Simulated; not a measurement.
System: BH (charge 0, singlet). 
Coordinates optimised at B3LYP-D3(BJ)/def2-TZVP:
```
B
H 1 1.2331
```
Charge 0, spin multiplicity 1.

Parts of the frozen-core correlation energy in STO-3G (hartree). Frozen orbitals: 1; correlated occupied orbitals by spin: 2 and 2; virtual: 3 and 3. No spin-orbit coupling. No relativistic terms. The restricted reference is unstable.

```
term                           value
-------------------------  ---------
reference (HF)             -24.75277
MP2 opposite-spin           -0.02902
MP2 same-spin                      …
CCSD correlation                   …
(T)                                …
FCI minus CCSD(T)           -0.00010
T1 diagnostic                  0.011
largest doubles amplitude      0.159
```

Q: What belongs in the gaps?

A: 
- MP2 same-spin, value: 0.00000
- CCSD correlation, value: -0.05673
- (T), value: -0.00004
